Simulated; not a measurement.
Consider the substitution at a C–C bond: `CC(O)(O)F` + HCl → `OC(O)(F)Cl` + CH₄.

Gas-phase electronic energies from the program, PBE0-D4/def2-TZVP geometries. CCSD(T)/CBS is the MP2 limit (def2-TZVPP, def2-QZVPP) plus CCSD(T) − MP2 in def2-TZVPP, frozen cores. This one scheme is used for every species. DFT in def2-TZVPP. One conformer a species, not always the lowest.

CCSD(T)/CBS gives +46.6 kJ/mol.

**Question.** Another level gave +49.5 kJ/mol. Which?
A. HF/def2-TZVPP
B. PBE0-D4/def2-TZVPP
C. MP2/def2-TZVPP
D. PBE-D4/def2-TZVPP

**Answer.** A. HF/def2-TZVPP 49.5, PBE0-D4 38.0, PBE-D4 31.8, MP2/def2-TZVPP 44.2 kJ/mol.

Largest T1 diagnostic among the species: 0.011.

From PBE to PBE0 (25 % exact exchange), in def2-TZVPP and without D4, ΔE moves by +6.2 kJ/mol.

CCSD(T)/CBS has its own doubt, a few kJ/mol and more with outer-core shells, so smaller differences from it don't rank the levels.

Wall times of runs on species here: CCSD(T)/def2-TZVPP single point (4 runs), 0.25 s to 1.9 min each. They ran on 2 to 4 threads of Arm Neoverse V1 or Arm Neoverse V2 (where recorded). Some shared hosts; development build.
